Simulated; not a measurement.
The input, for the program:

```yaml
crystal:
  periodic: [false, false, false]
  atoms:
    - {symbol: Al, position_ang: [0.000000, 0.116114, 0.000000]}
    - {symbol: H, position_ang: [0.000000, 0.459602, -3.152035]}
    - {symbol: H, position_ang: [0.000000, 0.459616, 3.152033]}
    - {symbol: H, position_ang: [0.000000, -4.027483, 0.000009]}
basis:
  gaussian: {orbitals: 6-31G}
total_charge: 1
magnetization: {spin_polarized: false, initial_magnetization: 1}
hamiltonian: {xc: {name: r2SCAN}}
correlation: {method: ccsdt_q, electrons: outside_noble_gas}
accuracy: high
output: {forces: true}
```

```sh
$ dft run in.yaml --threads 1 --pin off --events-out ev --progress --plain --max-ram 2393MiB
```

The program prints:

```
391 factors; integrals over basis functions are off by at most 2.2e-8 eV
mean field evaluation 1: about -6619.8776 eV, gradient 1.1e1 eV
mean field evaluation 2: about -6619.8763 eV, gradient 1.1e1 eV
mean field evaluation 4: about -6614.4133 eV, gradient 1.9e1 eV
mean field evaluation 8: about -6620.4933 eV, gradient 7.5e0 eV
mean field evaluation 16: about -6626.4708 eV, gradient 3.2e-2 eV
mean field evaluation 32: about -6626.4341 eV, gradient 4.3e-1 eV
mean field evaluation 64: about -6604.6294 eV, gradient 2.0e1 eV
mean field -6626.47097807 eV, -243.5183168607 hartree, gradient 9.5e-8 eV, S^2 0.750000; 4 other end points of the search recorded, 0 dependent functions left out
unrestricted determinant -6616.38321664 eV, -243.1475984659 hartree, S^2 1.7504
5 core orbitals not correlated: weight in the atoms' cores, before any rotation towards them, 1.000 or more for the frozen orbitals, at most 0.000 for the correlated occupied ones
reference -6610.75988897 eV, -242.9409449858 hartree; 3, 2 occupied and 11, 12 virtual orbitals, 391 factors
second order -5.35204068 eV of doubles, -0.29478993 eV of singles
cycle   1  -2.75739305 eV  change    -1.1e0 eV  update   1.6e-1
cycle   2  -3.55695374 eV  change   -8.0e-1 eV  update   1.3e-1
cycle   3  -4.19132586 eV  change   -6.3e-1 eV  update   1.2e-1
...
cycle  34  -6.64847079 eV  change   -2.6e-7 eV  update   2.6e-8
cycle  35  -6.64847074 eV  change    4.5e-8 eV  update   1.5e-8
cycle  36  -6.64847070 eV  change    3.7e-8 eV  update   7.1e-9
cycle  37  -6.64847071 eV  change   -7.8e-9 eV  update   4.7e-9
cycle  38  -6.64847072 eV  change   -4.3e-9 eV  update   2.9e-9
cycle  39  -6.64847071 eV  change    5.2e-9 eV  update   2.0e-9
cycle  40  -6.64847071 eV  change   6.3e-10 eV  update   1.4e-9
cycle  41  -6.64847071 eV  change   -1.2e-9 eV  update  7.0e-10
cycle  42  -6.64847071 eV  change  -3.2e-10 eV  update  3.6e-10
cycle  43  -6.64847071 eV  change  -3.3e-10 eV  update  1.7e-10
perturbative correction 0.01843385 eV, 0.0006774315 hartree
WARN: these amplitudes may be one of several solutions (largest doubles amplitude 1.00, level shift 12.91 eV)
the calculation of the forces begins
Total energy: -6617.38992583 eV, -243.1845943464 hartree
Atom 0 at     0.000000     0.116114     0.000000 Å, force     0.000000    -0.013792     0.000000 eV/Å
Atom 1 at     0.000000     0.459602    -3.152035 Å, force    -0.000000     0.001605    -0.027295 eV/Å
Atom 2 at     0.000000     0.459616     3.152033 Å, force    -0.000000     0.001605     0.027295 eV/Å
Atom 3 at     0.000000    -4.027483     0.000009 Å, force    -0.000000     0.010581    -0.000000 eV/Å
Dipole moment:     0.000000     0.213453    -0.000000 e Å
```

Forces (eV/Å):
```
Al   0.000 -0.014  0.000
H    0.000  0.002 -0.027
H    0.000  0.002  0.027
H    0.000  0.011  0.000
```

Ran on 1 thread of Intel Xeon, shared host: 30 s wall, 0.2 GiB peak host memory.
